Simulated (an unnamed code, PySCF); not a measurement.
Pair of molecules: CH4 (SMILES C) (first 5 atoms) with C2H4 (SMILES C=C); geometry from B3LYP-D3(BJ)/def2-TZVP, rigid monomers moved along the line of their centres of mass till C1···H10 is 2.75 Å.
(charge 0, multiplicity 1):
```tsv
atom	x (Å)	y (Å)	z (Å)
C	-0.0239	0.0088	-0.1042
H	-0.3670	1.0058	-0.3776
H	0.8961	0.0877	0.4735
H	-0.7879	-0.4864	0.4934
H	0.1627	-0.5701	-1.0077
C	0.2351	-0.6304	3.4191
C	-0.2018	0.6181	3.3487
H	0.4120	-1.1196	4.3693
H	0.4342	-1.2140	2.5286
H	-0.3779	1.1059	2.3980
H	-0.4009	1.2026	4.2388
```

Counterpoise-corrected where a basis set is named; no monomer relaxation. Rows marked so take none.

Rows in 6-31G*, STO-3G carry no dispersion term and start afresh at each structure (6-31G* with six Cartesian d functions). MP2/6-31G* freezes PySCF's default core.

The values were computed with the unnamed code (Gaussian basis) for Hartree–Fock, density functionals and correlated methods; PySCF for 6-31G* rows, STO-3G rows, the dispersion terms.

Question: One of these levels gives -24.9 meV for the interaction energy. Which?
A. B3LYP-D3(BJ)/def2-TZVPPD
B. HF/STO-3G (no counterpoise)
C. MP2/6-31G* (no counterpoise)
D. MP2/6-31G*

Answer: A, B3LYP-D3(BJ)/def2-TZVPPD. The others give 62.5 (HF/STO-3G (no counterpoise)), 34.9 (MP2/6-31G*), 1.4 (MP2/6-31G* (no counterpoise))

The unnamed code is a first-principles code.
